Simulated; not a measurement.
Input:

Input:
```yaml
crystal:
  periodic: [false, false, false]
  atoms:
    - {symbol: C, position_ang: [1.16910222, -0.36617596, 0.02828903]}
    - {symbol: C, position_ang: [-0.10408161, 0.53431809, 0.00128847]}
    - {symbol: N, position_ang: [-1.34669152, -0.13737348, 0.07933010]}
    - {symbol: H, position_ang: [2.11280067, 0.21329900, 0.02223681]}
    - {symbol: H, position_ang: [1.14463869, -1.00560646, 0.91783451]}
    - {symbol: H, position_ang: [1.17011329, -1.02478128, -0.84891733]}
    - {symbol: H, position_ang: [0.06656603, 1.21425004, -0.89406259]}
    - {symbol: H, position_ang: [-0.00646576, 1.21717278, 0.86877351]}
    - {symbol: H, position_ang: [-1.45093600, -0.66157262, -0.79864059]}
basis:
  gaussian:
    orbitals: def2-TZVPD
hamiltonian:
  xc: {name: PBE}
total_charge: -1
output: {forces: true}
```

Question: Which total energy does the run end on?

Answer: -134.39887 Eh (PBE/def2-TZVPD). The basis has 165 functions.
